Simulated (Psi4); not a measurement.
# PBE/def2-TZVPD (density fitting, sweep point 8) run of SiNH4O− (SMILES N[SiH-]O)

What is the vertical ionisation energy of SiNH4O− at PBE/def2-TZVPD (density fitting, sweep point 8)? 

The results are computed with Psi4 1.11.

4 further runs of the same task are left out: 4 set aside as unsound or not needed.

## 1. The molecule

SiNH4O− has 7 atoms, charge -1, and is taken as a singlet. As SMILES, `N[SiH-]O`. Geometry: relaxed at GFN2-xTB. This is one conformer, not always the lowest.

Bond lengths: N1–Si2 1.835 Å, Si2–O3 1.697 Å, N1–H4 1.017 Å, N1–H5 1.016 Å, Si2–H6 1.554 Å, O3–H7 0.962 Å. Angles: N1–Si2–O3 100.2°, N1–Si2–H6 94.0°, O3–Si2–H6 101.8°, Si2–N1–H4 110.5°, Si2–N1–H5 109.5°, Si2–O3–H7 113.4°, H4–N1–H5 105.9°.

## 2. The energy at PBE/def2-TZVPD (density fitting, sweep point 8)

The input, h4nosi.dat:

```
memory 1600 MB

molecule {
  -1 1
  N     -0.940250     0.080330    -0.489950
  Si     0.408150     0.625000     0.628660
  O      1.725490    -0.181570    -0.074880
  H     -0.881470     0.565790    -1.381210
  H     -1.837290     0.339730    -0.090590
  H      0.007340    -0.353090     1.768080
  H      1.518040    -1.076200    -0.360110
  symmetry c1
}

set {
  reference            rks
  puream               true
  scf_type             df
  dft_radial_points    250
  dft_spherical_points 1202
}

energy_value = energy("pbe/def2-TZVPD")
```

Launch:

```console
$ psi4 h4nosi.dat h4nosi.out -n 1
```

h4nosi.out:

```text
[...]
  Running in c1 symmetry.
[...]
  Nuclear repulsion =  108.376372008166953
[...]
  Multiplicity = 1
[...]
  Nalpha       = 17
  Nbeta        = 17
[...]
    Number of basis functions: 156
[...]
   @DF-RKS iter   1:  -420.98616413411747    8.89380e-02   8.35677e-03 DIIS/ADIIS
[...]
   @DF-RKS iter  11:  -421.69765596155685   -2.46665e-08   1.68816e-07 DIIS
[...]
    Orbital Energies [Eh]
    ---------------------
    Doubly Occupied:
       1A    -65.180856     2A    -18.544943     3A    -13.770768
       4A     -4.822420     5A     -3.234585     6A     -3.233369
       7A     -3.229601     8A     -0.705167     9A     -0.571799
      10A     -0.278156    11A     -0.240089    12A     -0.208787
      13A     -0.118827    14A     -0.100028    15A     -0.065912
      16A     -0.050550    17A      0.057062
[...]
  @DF-RKS Final Energy:  -421.69765596155685
   => Energetics <=
    Nuclear Repulsion Energy =            108.3763720081669533
    One-Electron Energy =                -804.6588234788761156
    Two-Electron Energy =                 312.4067821337320083
    DFT Exchange-Correlation Energy =     -37.8219866245797505
    Empirical Dispersion Energy =           0.0000000000000000
    VV10 Nonlocal Energy =                  0.0000000000000000
    Total Energy =                       -421.6976559615568476
[...]
 Multipole Moments:
 ------------------------------------------------------------------------------------
     Multipole            Electronic (a.u.)      Nuclear  (a.u.)        Total (a.u.)
 ------------------------------------------------------------------------------------
 L = 1.  Multiply by 2.5417464519 to convert [e a0] to [Debye]
 Dipole X            :          2.1021767           -2.5989123           -0.4967357
 Dipole Y            :          0.6177828           -1.4022256           -0.7844428
 Dipole Z            :         -0.2479157           -0.6211001           -0.8690158
 Magnitude           :                                                    1.2717253
[...]
```

It took 81 s on 1 thread of Intel Xeon 6975P-C (Granite Rapids), shared host; peak memory 1.4 GiB.

## 3. Doublet neutral SiNH4O

The input, calc.in:

```
memory 1600 MB

molecule {
  0 2
  N     -0.940250     0.080330    -0.489950
  Si     0.408150     0.625000     0.628660
  O      1.725490    -0.181570    -0.074880
  H     -0.881470     0.565790    -1.381210
  H     -1.837290     0.339730    -0.090590
  H      0.007340    -0.353090     1.768080
  H      1.518040    -1.076200    -0.360110
  symmetry c1
}

set {
  reference uks
  puream true
  scf_type df
  dft_radial_points 250
  dft_spherical_points 1202
  maxiter 100
}

energy("pbe/def2-TZVPD")
```

Launch:

```console
$ psi4 -n 1 calc.in calc.out
```

calc.out:

```text
[...]
  Running in c1 symmetry.
[...]
  Nuclear repulsion =  108.376372008166953
[...]
  Multiplicity = 2
[...]
  Nalpha       = 17
  Nbeta        = 16
[...]
    Number of basis functions: 156
[...]
   @DF-UKS iter   1:  -421.07264077161614    2.46133e-03   7.87674e-03 ADIIS/DIIS
[...]
   @DF-UKS iter  11:  -421.65678242409416   -1.88317e-08   2.68561e-07 DIIS
[...]
   @S^2 Observed:                7.527040573E-01
[...]
    Orbital Energies [Eh]
    ---------------------
    Alpha Occupied:
       1A    -65.437119     2A    -18.745353     3A    -13.987519
       4A     -5.076620     5A     -3.488578     6A     -3.487106
       7A     -3.486078     8A     -0.905395     9A     -0.782988
      10A     -0.492524    11A     -0.444316    12A     -0.418408
      13A     -0.331459    14A     -0.305127    15A     -0.279969
      16A     -0.259832    17A     -0.196138
    Alpha Virtual:
      18A     -0.031047    19A     -0.029674    20A      0.008212
      21A      0.022157    22A      0.033738    23A      0.048384
      24A      0.068955    25A      0.072785    26A      0.079569
[...]
  @DF-UKS Final Energy:  -421.65678242409416
   => Energetics <=
    Nuclear Repulsion Energy =            108.3763720081669533
    One-Electron Energy =                -797.3560076772573666
    Two-Electron Energy =                 304.9244550056192793
    DFT Exchange-Correlation Energy =     -37.6016017606230619
    Empirical Dispersion Energy =           0.0000000000000000
    VV10 Nonlocal Energy =                  0.0000000000000000
    Total Energy =                       -421.6567824240941604
[...]
 Multipole Moments:
 ------------------------------------------------------------------------------------
     Multipole            Electronic (a.u.)      Nuclear  (a.u.)        Total (a.u.)
 ------------------------------------------------------------------------------------
 L = 1.  Multiply by 2.5417464519 to convert [e a0] to [Debye]
 Dipole X            :          1.9248859           -2.5989123           -0.6740265
 Dipole Y            :          1.5722310           -1.4022256            0.1700055
 Dipole Z            :          0.4091034           -0.6211001           -0.2119968
 Magnitude           :                                                    0.7267435
[...]
```

Run time: 2.1 min. Hardware: 1 thread of Intel Xeon 6975P-C (Granite Rapids), shared host; peak memory 1.4 GiB.

## 4. Outcome

At PBE/def2-TZVPD (density fitting, sweep point 8):

| quantity | value |
| --- | --- |
| singlet SiNH4O−: total energy | -421.69766 Eh |
| singlet SiNH4O−: HOMO energy | 1.55 eV |
| singlet SiNH4O−: LUMO energy | 3.45 eV |
| singlet SiNH4O−: HOMO–LUMO gap (to an unbound level, set by the basis) | 1.90 eV |
| doublet neutral SiNH4O: total energy | -421.65678 Eh |
| doublet neutral SiNH4O: dipole moment | 1.85 D |
| doublet neutral SiNH4O: HOMO energy (highest over α and β) | -5.34 eV |
| doublet neutral SiNH4O: LUMO energy (lowest over α and β) | -3.84 eV |
| doublet neutral SiNH4O: ⟨S²⟩ | 0.753 |
| vertical detachment energy (to the doublet neutral) | 1.112 eV |

In words: Removing an electron at fixed nuclei costs 1.11 eV (26 kcal/mol). The negative HOMO energy of the first species, -1.55 eV, lies 2.66 eV below that difference. The HOMO (singlet SiNH4O−) lies at positive energy, 1.55 eV, as semi-local functionals often give for anions; only total energies tell whether the electron is bound.
